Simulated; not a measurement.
## Worked example: C5H13N → C4H9 + CH4N

Species: C5H13N `CCCCNC`, singlet; C4H9 (1-butyl radical) `[CH2]CCC`, doublet; CH4N (methyl amino radical) `C[NH]`, doublet. 

Shapes, held fixed at every level: PBE0-D4/def2-TZVP. Flexible molecules stand in one conformer, not always the lowest. Programs: an electronic-structure code. Electronic energies: no zero-point or thermal term.

At B2PLYP/def2-TZVPP; 1 Eh = 2625.50 kJ/mol:

```
species  energy (Eh)
 C5H13N  -252.958192
   C4H9  -157.681768
   CH4N   -95.144287
```

Problem. Work out ΔE of the reaction at this level.

Solution. 
1. Products less reactants: (-157.681768) + (-95.144287) − [(-252.958192)] = 0.132137 Eh = +346.9 kJ/mol.

Other levels give +329.2 (r2SCAN-D4/def2-TZVPP) to +395.0 kJ/mol (MP2/def2-TZVPP). No measured value is set beside it here. Open shells run unrestricted. The median of the other levels is +359.2 kJ/mol.

Cost: 26 timed runs behind this took 1.1 s to 2.7 min of wall time each (median 3.7 s), on 2 to 4 threads of AMD EPYC 7R13 or Arm Neoverse V1 (where recorded), plus one NVIDIA H100 GPU for 8 of the runs. Some shared hosts and GPUs; development build.
